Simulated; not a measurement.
in.yaml

```yaml
crystal:
  periodic: [false, false, false]
  atoms:
    - {symbol: Ti, position_ang: [0.000000, 0.000000, 1.209207]}
    - {symbol: Si, position_ang: [0.000000, 0.000000, -2.207793]}
    - {symbol: H, position_ang: [0.000000, 1.527869, 2.046690]}
    - {symbol: H, position_ang: [0.000000, -1.527869, 2.046690]}
basis:
  gaussian: {orbitals: 6-31G}
magnetization: {spin_polarized: false, initial_magnetization: 4}
hamiltonian: {pseudopotentials: {relativity: none}}
correlation: {method: ccsdt, electrons: outside_noble_gas}
scf: {omitted_lower_state_checks: [cluster_reference]}
frozen_core: true
output: {forces: true}
```

```sh
$ dft run in.yaml --threads 1 --pin off --events-out ev --progress --plain --max-ram 2393MiB
```

(1) How does this run end?

Answers

(1) Refused. The input was made wrong on purpose (unknown input key), so the run isn't a sound calculation of what was asked.
```
Error: YAML parse error: error: line 14 column 1: unknown field `frozen_core`, expected one of crystal, accuracy, basis, kpoints, hamiltonian, magnetization, projection, total_charge, correlation, batch, efield, external_charges, scf, relax, neb, saddle, md, ramp, phonons, dielectric, real_time, elastic, magnetic_configurations, gw, evaluate, workflow, output, checkpoint, execution
  --> <input>:14:1
   |
12 | correlation: {method: ccsdt, electrons: outside_noble_gas}
13 | scf: {omitted_lower_state_checks: [cluster_reference]}
14 | frozen_core: true
   | ^ unknown field `frozen_core`, expected one of crystal, accuracy, basis, kpoints, hamiltonian, magnetization, projection, total_charge, correlation, batch, efield, external_charges, scf, relax, neb, saddle, md, ramp, phonons, dielectric, real_time, elastic, magnetic_configurations, gw, evaluate, workflow, output, checkpoint, execution
15 | output: {forces: true}
   |
```

The CCSDT/6-31G run behind this (4 atoms in its input) lasted 0.03 s of wall time on one thread of Intel Xeon 6975P-C. The host was shared with other jobs. The program was a development build.
